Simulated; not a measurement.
# Cost against result

Saddle point of C3H5NO, singlet (C₃H₅NO (NC=CC=O) → C₃H₅NO (N=CC=CO); bonds formed: H1–O7; bonds broken: H1–N2), PBE0-D4/def2-TZVP structure:

```xyz
10
angstrom
H -0.7381 0.1423 1.1642
N 0.4568 -0.3923 1.3195
C 0.9440 -0.4211 0.1145
H 1.9421 -0.8200 -0.0755
C 0.1735 0.0690 -0.9613
C -1.0810 0.5640 -0.6795
O -1.5719 0.5972 0.5070
H 1.0424 -0.7530 2.0581
H 0.5515 0.0579 -1.9720
H -1.7192 0.9557 -1.4750
```

Barriers are electronic and count from the start structure reached by relaxing down the imaginary mode.

Basis: as named in each row; cores frozen in the correlated methods. B3LYP uses VWN-RPA correlation. Extrapolation: Hartree–Fock as exp(−7.88 √X), correlation as X^−2.97.

Times are rough, for one single point on 4 threads of a shared host (Intel Xeon Platinum 8375C).

The estimate by CCSD(T) at an estimated basis limit (MP2 extrapolated from triple and quadruple zeta, plus CCSD(T) − MP2 in triple zeta) is 0.380 eV.

```tsv
method	basis	time (s)	barrier (eV)	method less estimate
HF	STO-3G	under 1	0.246	-0.135
PBE-D4	STO-3G	under 1	-0.633	-1.013
SPW92	def2-SVP	under 1	0.065	-0.316
B3LYP-D4	6-31G	under 1	0.527	0.147
PBE-D4	def2-SVP	under 1	0.229	-0.151
PBE0-D4	def2-SVP	under 1	0.317	-0.063
SPW92	def2-TZVPP	under 1	0.120	-0.260
BLYP-D4	def2-TZVPP	1	0.366	-0.015
PBE-D4	def2-TZVPP	1	0.279	-0.102
PBE0-D4	def2-TZVPP	2	0.349	-0.032
B3LYP-D4	def2-TZVPP	2	0.413	0.033
BHLYP-D4	def2-TZVPP	2	0.508	0.127
CAM-B3LYP-D4	def2-TZVPP	2	0.414	0.034
wB97M-V	def2-SVP	2	0.370	-0.011
CCSD(T)	def2-SVP	2	0.389	0.008
r2SCAN-D4	def2-TZVPP	2	0.315	-0.065
r2SCAN0-D4	def2-TZVPP	3	0.370	-0.011
RPA on PBE	def2-TZVPP	3	0.352	-0.029
B2PLYP	def2-TZVPP	3	0.400	0.020
PBE-QIDH	def2-TZVPP	4	0.369	-0.011
wB97X-V	def2-TZVPP	4	0.417	0.036
wB97M-V	def2-TZVPP	4	0.416	0.035
B97M-V	def2-TZVPP	5	0.436	0.056
MP2	def2-QZVPP	15	0.345	-0.035
CCSD(T)	def2-TZVPP	21	0.369	-0.011
```

All methods are single points on the PBE0-D4 structures; a negative value means that the method puts the saddle structure below the start.

T1 diagnostic: at most 0.019.
